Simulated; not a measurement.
Diatomic NH, multiplicity 3 (the spin of the measured ground state).

D_e counts from the fitted minimum to each atom's lowest state at the same level, without counterpoise.

Frozen-core correlation.

Run with an electronic-structure code (Gaussian basis) for Hartree–Fock, density functionals and correlated methods. Each number belongs to the level named beside it.

### Question
Predict the bond energy D_e from wB97M-V/def2-TZVPP.

### Answer
84.9 kcal/mol

### Question
What is the computed bond energy D_e (SVWN5/def2-TZVPP)?

### Answer
95.0 kcal/mol

### Question
Predict the bond energy D_e from CCSD(T)/def2-TZVPP.

### Answer
79.5 kcal/mol

The program is a code for electronic structure.
